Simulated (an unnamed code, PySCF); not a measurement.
System: C2H7BN, net charge 0, doublet state. It need not be the lowest isomer of its formula. 
Coordinates optimised at B3LYP-D3(BJ)/def2-TZVP (unnamed code):
```
N
H 1 1.0162
B 1 1.3768 2 119.18
C 1 1.4561 2 113.39 3 180.00
H 4 1.0882 1 108.78 2 180.00
H 4 1.0931 5 108.56 1 -121.18
H 4 1.0931 5 108.56 6 -117.63
C 3 1.5608 1 127.63 2 0.00
H 8 1.0932 3 110.97 1 -121.09
H 8 1.0932 9 106.19 3 120.69
H 8 1.0991 9 107.79 10 115.29
```
Charge 0, spin multiplicity 2.


Wanted: enthalpy of formation at 298 K (from the atomisation energy, B3LYP-D3(BJ)/def2-TZVP harmonic zero-point and thermal terms from PySCF, and the atoms' enthalpies of formation in the G2/97 table, which holds older values for B and Si; no spin-orbit terms, and no core term in the frozen-core levels), in kJ/mol. Cores are frozen in the correlated levels unless marked. Open shells are spin-unrestricted. No spin-orbit coupling. Non-relativistic unless marked X2C. The coupled-cluster limit lacks core correlation, which all-electron functionals hold. Basis-set limits of correlation are two-point, X^-3; Hartree-Fock from the larger set.

| level | program | enthalpy of formation at 298 K (kJ/mol) |
|---|---|---|
| BLYP-D4/def2-TZVPD | unnamed code + dftd4 | 70.8 |
| PBE0/6-31G* | unnamed code | 65.5 |
| PBE0/def2-SVP | unnamed code | 21.9 |
| PBE0-D4/def2-TZVPD | unnamed code + dftd4 | 47.6 |

Q: Estimate the value at CCSD(T)/CBS(cc-pVTZ,cc-pVQZ) as computed with the unnamed code.

A: 101.7 kJ/mol
